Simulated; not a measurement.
# One arrangement of a pair

The pair of N2 (SMILES N#N, atoms 1–2) and CS2 (SMILES S=C=S, atoms 3–5), both closed shells, in one local arrangement (a lower one may exist), relaxed at PBE0-D4/def2-TZVP:

```csv
atom,x (Å),y (Å),z (Å)
N1,-0.1160,-0.5482,-3.5542
N2,0.0043,0.2801,-2.8569
S3,0.0910,0.6137,0.6810
C4,0.0373,0.0896,2.1371
S5,-0.0166,-0.4352,3.5930
```

Program: an electronic-structure code. Basis: def2-TZVPPD, with def2-QZVPPD for the basis limit. Cores are frozen in the correlated methods. B3LYP uses VWN-RPA correlation. Extrapolation: Hartree–Fock as exp(−7.88 √X), correlation as X^−2.97. Interaction energies count from these two fragments, frozen as in the pair, with the counterpoise correction; negative means bound.

Task: What is the interaction energy by CCSD(T) at an estimated basis limit (MP2 extrapolated from triple and quadruple zeta, plus CCSD(T) − MP2 in triple zeta)? (To be estimated.)

Result: Computed: -2.1 kJ/mol. Hartree–Fock alone gives 1.1 kJ/mol at the basis limit, so without correlation the pair would not bind at this distance. It counts from the two fragments frozen as in the pair.

The same quantity by other methods in triple zeta, and each one's difference from that estimate:
```tsv
method	E_int (kJ/mol)	difference
PBE-D4	-2.7	-0.6
revPBE-D4	-2.3	-0.2
BLYP-D4	-1.7	0.4
r2SCAN-D4	-1.4	0.7
B97M-V	-1.9	0.2
PBE0-D4	-2.3	-0.2
B3LYP-D4	-2.0	0.1
HSE06-D4	-2.4	-0.3
wB97X-V	-1.9	0.2
wB97M-V	-1.7	0.4
B2PLYP	-0.7	1.4
HF	1.1	3.2
MP2	-2.6	-0.5
CCSD	-1.3	0.8
CCSD(T)	-1.8	0.3
```
Differences are method less estimate.

Task: Which atoms make the shortest contact between the fragments?

Result: N2 and S3, 3.55 Å apart.

Basis-set superposition shift (counterpoise-corrected less uncorrected): CCSD(T) 0.9; MP2 0.9; HF 0.1; PBE0-D4 0.2; wB97M-V 0.2 kJ/mol.

No T1 diagnostic of these runs exceeds 0.021.

For scale, one of the runs: CCSD(T)/def2-TZVPPD, 213 basis functions, launched by `dft run in.yaml --threads 4 --pin off --events-out ev --progress --plain --max-ram 9574MiB`. Hardware: 4 CPU threads of an Intel Xeon Platinum 8488C, shared host. Wall time 29 s; peak host memory 2.9 GiB.
